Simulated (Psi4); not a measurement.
# C2H3F3 (1,1,2-trifluoroethane): TPSS/def2-SVP

Aim: the vertical ionisation energy of C2H3F3 (1,1,2-trifluoroethane) at TPSS/def2-SVP, from 2 runs. 

Program for the calculation: Psi4 1.11.

**1. The system as given**

C2H3F3 has 8 atoms, charge 0, and is taken as a singlet. As SMILES, `FCC(F)F`. The shape is that of a PBE0-D4/def2-TZVP optimisation. This is one conformer, not always the lowest.

Bond lengths: F1–C2 1.372 Å, C2–C3 1.509 Å, C3–F4 1.352 Å, C3–F5 1.356 Å, C2–H6 1.093 Å, C2–H7 1.093 Å, C3–H8 1.095 Å. Some angles: F1–C2–C3 109.3°, C2–C3–F4 110.4°, C2–C3–F5 108.3°, F4–C3–F5 107.9°, F1–C2–H6 109.4°, F1–C2–H7 109.2°, C3–C2–H6 109.5°, C3–C2–H7 109.4°, C2–C3–H8 113.0°, F4–C3–H8 108.2°.

**2. Energy and gradient at TPSS/def2-SVP**

calc.inp

```
memory 1600 MB

molecule m {
  F
  C 1 1.372036
  C 2 1.508762 1 109.25063
  F 3 1.351544 2 110.3984 1 -68.26143
  F 3 1.356196 4 107.91194 2 118.1217
  H 2 1.093394 1 109.39208 3 -119.81013
  H 2 1.092964 6 110.13062 1 119.98164
  H 3 1.094796 4 108.17325 5 117.74722
  symmetry c1
  no_reorient
  no_com
}

set globals {
  puream               true
  e_convergence        1e-09
  d_convergence        1e-08
  scf_type             pk
  dft_radial_points    99
  dft_spherical_points 590
}

e_tot, wfn = gradient("tpss/def2-SVP", return_wfn=True)
oeprop(wfn, "MAYER_INDICES", "DIPOLE", "QUADRUPOLE")
```

Launch:

```
$ psi4 -n 1 calc.inp calc.out
```

calc.out:

```text
[...]
  Running in c1 symmetry.
[...]
  Nuclear repulsion =  191.359798377413824
[...]
  Multiplicity = 1
[...]
  Nalpha       = 21
  Nbeta        = 21
[...]
    Number of basis functions: 85
[...]
   @RKS iter   1:  -377.15797475630592   -1.85758e-01   5.98193e-03 DIIS/ADIIS
[...]
   @RKS iter  11:  -377.27585161515339   -4.14957e-12   9.72033e-09 DIIS
[...]
    Orbital Energies [Eh]
    ---------------------
    Doubly Occupied:
       1A    -24.429754     2A    -24.425818     3A    -24.411238
       4A    -10.158833     5A    -10.090311     6A     -1.164838
       7A     -1.111820     8A     -1.102893     9A     -0.708641
      10A     -0.597967    11A     -0.515199    12A     -0.502885
      13A     -0.485541    14A     -0.449473    15A     -0.439738
      16A     -0.375466    17A     -0.365095    18A     -0.345705
      19A     -0.338258    20A     -0.308379    21A     -0.285972
[...]
  @RKS Final Energy:  -377.27585161515339
   => Energetics <=
    Nuclear Repulsion Energy =            191.3597983774138243
    One-Electron Energy =                -902.3360075232094459
    Two-Electron Energy =                 377.1293901419872441
    DFT Exchange-Correlation Energy =     -43.4290326113450504
    Empirical Dispersion Energy =           0.0000000000000000
    VV10 Nonlocal Energy =                  0.0000000000000000
    Total Energy =                       -377.2758516151533854
[...]
  -Total Gradient:
     Atom            X                  Y                   Z
    ------   -----------------  -----------------  -----------------
       1        0.000163041928    -0.000033980026     0.010480788297
       2       -0.000814939514     0.000187004789     0.001791319723
       3       -0.001343599198    -0.000832170029     0.001266100753
       4        0.010933733355     0.005222351806     0.003920877010
       5       -0.002282154451    -0.000644157701    -0.013224012233
       6        0.006173477318    -0.003468385578    -0.004130260831
       7       -0.006321427725    -0.004049160530    -0.003887659795
       8       -0.006548891019     0.003611591759     0.003761183790
[...]
 Multipole Moments:
 ------------------------------------------------------------------------------------
     Multipole            Electronic (a.u.)      Nuclear  (a.u.)        Total (a.u.)
 ------------------------------------------------------------------------------------
 L = 1.  Multiply by 2.5417464519 to convert [e a0] to [Debye]
 Dipole X            :         -1.3075598            1.7326049            0.4250451
 Dipole Y            :         -1.9805361            2.2729610            0.2924249
 Dipole Z            :          0.0511657            0.0978602            0.1490260
 Magnitude           :                                                    0.5370143
 L = 2.  Multiply by 1.3450342976 to convert [e a0^2] to [Debye ang]
 Quadrupole XX       :        -66.5428874           47.0461429          -19.4967446
 Quadrupole XY       :        -36.1817629           35.2325782           -0.9491848
[...]
```

Wall time 39 s (1 thread of Intel Xeon Platinum 8488C (Sapphire Rapids), shared host); peak memory 0.89 GiB.

**3. The doublet cation, same level**

job.in

```
memory 1600 MB

molecule system {
  1 2
  F     -1.142800    -0.681000     1.163100
  C     -0.188200     0.195100     0.711800
  C      0.172900    -0.152400    -0.711300
  F      0.824200    -1.335800    -0.756500
  F      1.011700     0.803600    -1.182200
  H      0.701700     0.118900     1.342500
  H     -0.588500     1.211500     0.747300
  H     -0.698800    -0.217000    -1.370500
  symmetry c1
  no_reorient
  no_com
}

set globals {
  basis                def2-SVP
  reference            uks
  puream               true
  e_convergence        1e-09
  d_convergence        1e-08
  scf_type             pk
  dft_radial_points    99
  dft_spherical_points 590
  maxiter              200
}

E, wfn = gradient("tpss", return_wfn=True)
```

Launch:

```
$ psi4 -i job.in -o job.out -n 1
```

job.out, shortened:

```text
[...]
  Running in c1 symmetry.
[...]
  Nuclear repulsion =  191.359785586364609
[...]
  Multiplicity = 2
[...]
  Nalpha       = 21
  Nbeta        = 20
[...]
    Number of basis functions: 85
[...]
   @UKS iter   1:  -376.79189509784766    1.80321e-01   4.03352e-03 DIIS/ADIIS
[...]
   @UKS iter  16:  -376.85328555020510   -2.27374e-13   5.82268e-09 DIIS
[...]
   @S^2 Observed:                7.514849401E-01
[...]
  @UKS Final Energy:  -376.85328555020510
   => Energetics <=
    Nuclear Repulsion Energy =            191.3597855863646089
    One-Electron Energy =                -890.1229667220811734
    Two-Electron Energy =                 364.8755155510669965
    DFT Exchange-Correlation Energy =     -42.9656199655555397
    Empirical Dispersion Energy =           0.0000000000000000
    VV10 Nonlocal Energy =                  0.0000000000000000
    Total Energy =                       -376.8532855502051007
[...]
 Multipole Moments:
 ------------------------------------------------------------------------------------
     Multipole            Electronic (a.u.)      Nuclear  (a.u.)        Total (a.u.)
 ------------------------------------------------------------------------------------
 L = 1.  Multiply by 2.5417464519 to convert [e a0] to [Debye]
 Dipole X            :        -10.6839880           10.5078221           -0.1761659
 Dipole Y            :         18.2903340          -18.0453727            0.2449612
 Dipole Z            :         11.7248353          -11.8260951           -0.1012598
 Magnitude           :                                                    0.3182672
[...]
  -Total Gradient:
     Atom            X                  Y                   Z
    ------   -----------------  -----------------  -----------------
       1       -0.013691439344    -0.009128478309     0.007525140126
       2        0.039502193968    -0.003970820912    -0.066091004742
       3       -0.070106978157     0.017380625737     0.060327733743
       4        0.013580184158    -0.011823871901    -0.004361023128
       5        0.016774353160     0.009010138385    -0.010812985471
       6       -0.012805299843     0.007819047109     0.000145564298
       7        0.006300611527    -0.007912339280     0.008347969753
       8        0.020460956521    -0.001417742882     0.004933377474
[...]
```

Run time: 77 s. Hardware: 1 thread of Intel Xeon Platinum 8488C (Sapphire Rapids), shared host; peak memory 0.91 GiB.

**4. What came out**

Level: TPSS/def2-SVP.

| quantity | value |
| --- | --- |
| singlet C2H3F3: total energy | -377.27585 Eh |
| singlet C2H3F3: dipole moment | 1.36 D |
| singlet C2H3F3: HOMO energy | -7.78 eV |
| singlet C2H3F3: LUMO energy | 1.19 eV |
| singlet C2H3F3: HOMO–LUMO gap | 8.98 eV |
| singlet C2H3F3: largest force on an atom | 0.691 eV/Å |
| doublet cation: total energy | -376.85329 Eh |
| doublet cation: HOMO energy (highest over α and β) | -15.89 eV |
| doublet cation: LUMO energy (lowest over α and β) | -15.22 eV |
| doublet cation: ⟨S²⟩ | 0.751 |
| doublet cation: largest force on an atom | 4.839 eV/Å |
| vertical ionisation energy (to the doublet cation) | 11.499 eV |

What this shows: The vertical ionisation energy comes to 11.50 eV (265 kcal/mol). The largest force (singlet C2H3F3) is 0.69 eV/Å: the shape isn't a stationary point for this species at this level. The negative HOMO energy of the first species, 7.78 eV, lies 3.72 eV below that difference.
